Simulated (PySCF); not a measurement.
Consider `CC(F)F` (C2H4F2). Coordinates in Å; atoms count from 1 in this order:
```
C    -0.7373   -0.2273    0.1056
C     0.6924    0.2038   -0.0372
F     1.3443   -0.6162   -0.8960
F     0.7511    1.4575   -0.5447
H    -1.2177   -0.2085   -0.8832
H    -0.7894   -1.2470    0.5110
H    -1.2746    0.4548    0.7784
H     1.2487    0.2003    0.9177
```

These are calculated values, M06-2X/def2-TZVP in PySCF (grid level 3) at geometries from PBE0-D3(BJ)/def2-SVP. Thermal corrections: PBE0-D3(BJ)/def2-SVP frequencies, unscaled, ideal gas at 298.15 K and 1 bar, quasi-RRHO entropy.

Question: Rank these bonds by dissociation enthalpy, weakest first.
A. C2–F3
B. C1–C2
C. C1–H

Answer: B (405 kJ/mol), C (435 kJ/mol), A (508 kJ/mol).

Not ranked, since the method can't order them against a listed neighbour: C2–H (415 kJ/mol).

Question: For C1–H, what are ΔE (electronic) and ΔG(298 K) of the homolysis?

Answer: ΔE = 467 and ΔG = 396 kJ/mol, beside ΔH = 435 kJ/mol. The radicals are `[CH2]C(F)F` and H•.

Note: the order of C1–C2 and C2–H is undecided: the gaps lie inside the method's error (some 10 kJ/mol, one structure a species).

Cost: the PySCF run behind this (8 atoms in its input) needed 6.1 min on one thread of Arm Neoverse V1, with a peak memory of 0.64 GiB. The host was shared with other jobs, which can slow a run.
